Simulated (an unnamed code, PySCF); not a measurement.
Species: C2H4O (charge 0, singlet). SMILES: C[C]O
Geometry from a B3LYP-D3(BJ)/def2-TZVP (unnamed code) optimisation:
```
C
H 1 1.0939
H 1 1.0939 2 105.68
H 1 1.1061 2 109.67 3 -118.15
C 1 1.4884 2 108.26 3 115.81
O 5 1.2997 1 112.65 2 122.94
H 6 0.9913 5 114.11 1 0.00
```
Unstable Hartree-Fock reference: C[C]O.

Property: enthalpy of formation at 298 K (from the atomisation energy, B3LYP-D3(BJ)/def2-TZVP harmonic zero-point and thermal terms from PySCF, and the atoms' enthalpies of formation in the G2/97 table; no spin-orbit terms, and no core term in the frozen-core levels), in kcal/mol. Cores are frozen in the correlated levels unless marked. UHF or UKS for open shells. No spin-orbit coupling. No relativistic terms. The coupled-cluster limit lacks core correlation, which all-electron functionals hold. Basis-set limits of correlation are two-point, X^-3; Hartree-Fock from the larger set. The bracket is a focal-point correction in the basis named.

```csv
level,program,enthalpy of formation at 298 K (kcal/mol)
HF/6-31G,unnamed code,245.7
HF/aug-cc-pVTZ,unnamed code,199.3
HF-D4/def2-TZVPD,PySCF + dftd4,193.1
SVWN5/def2-TZVPD,unnamed code,-87.8
revPBE/def2-TZVPD,unnamed code,19.8
B97M-V/def2-TZVPD,unnamed code,13.0
PBE0/STO-3G,unnamed code,-62.8
HSE06-D4/def2-TZVPD,unnamed code + dftd4,12.1
CAM-B3LYP-D3(BJ)/def2-TZVPD,unnamed code + dftd3,11.9
B2GP-PLYP/def2-TZVPD,unnamed code,25.5
RPA@PBE/cc-pVQZ,unnamed code,50.5
MP2/cc-pVDZ,unnamed code,57.1
MP2/cc-pVTZ,unnamed code,23.0
"RI-MP2/CBS(aug-cc-pVTZ,aug-cc-pVQZ)",unnamed code,5.7
"RI-MP2/CBS(cc-pVTZ,cc-pVQZ)",unnamed code,6.0
SCS-MP2/aug-cc-pVDZ,unnamed code,53.0
SCS-MP2/aug-cc-pVTZ,unnamed code,22.0
CCSD/cc-pVDZ,unnamed code,71.0
CCSD/aug-cc-pVTZ,unnamed code,38.6
CCSD(T)/6-31G,unnamed code,125.5
"RI-MP2/CBS(aug-cc-pVTZ,aug-cc-pVQZ)+[CCSD(T)-MP2]/aug-cc-pVTZ",unnamed code,14.2
```
